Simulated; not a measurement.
A set of cells, compared by their volume per atom.

Cell A: ReC (P-6m2), 2 atoms in the cell; this is a structure built by hand that this text hasn't matched to a measured one; spin state with PBE: run without spin, k-point mesh 12×18×18 on the run's own vectors.
```
ReC
1.0
    0.00000     0.00000     2.81283
    2.87973     0.00000     0.00000
   -1.43986     2.49392     0.00000
Re C
1 1
Direct
  0.00000   0.00000   0.00000
  0.50000   0.66667   0.33333
```

Cell B: ReC (rock salt, Fm-3m), 2 atoms in the cell; this is a structure built by hand that this text hasn't matched to a measured one; spin state with PBE: run without spin, k-point mesh 14×14×14 on the run's own vectors.
```yaml
crystal:
  lattice:
    - [0.00000, 2.17367, 2.17367]
    - [2.17367, 0.00000, 2.17367]
    - [2.17367, 2.17367, 0.00000]
  atoms:
    - { symbol: C, position: [0.00000, 0.00000, 0.00000] }
    - { symbol: Re, position: [0.50000, 0.50000, 0.50000] }
```

Cell C: ReC (NiAs type, P6₃/mmc), 4 atoms in the cell; this is a structure built by hand that this text hasn't matched to a measured one; spin state with PBE: run without spin, k-point mesh 12×12×8 on the run's own vectors.
```xyz
4
Lattice="2.8758 0.0000 0.0000 -1.4379 2.4905 0.0000 0.0000 0.0000 5.6543" Properties=species:S:1:pos:R:3 pbc="T T T"
Re     0.0000     0.0000     0.0000
Re     0.0000     0.0000     2.8272
C      0.0000     1.6604     1.4136
C      1.4379     0.8302     4.2408
```

Computed with an electronic-structure code (plane waves, PAW), the program's default PAW set. Each column's cells are at rest at that level. Cells are local rest points, mostly with their start's symmetry. The meshes named are those of the closing points.

Values (Å³):

```
cell    PBE
----  -----
A     10.10
B     10.27
C     10.12
```

With PBE the value is lowest for A and highest for B.

The program is a first-principles code.
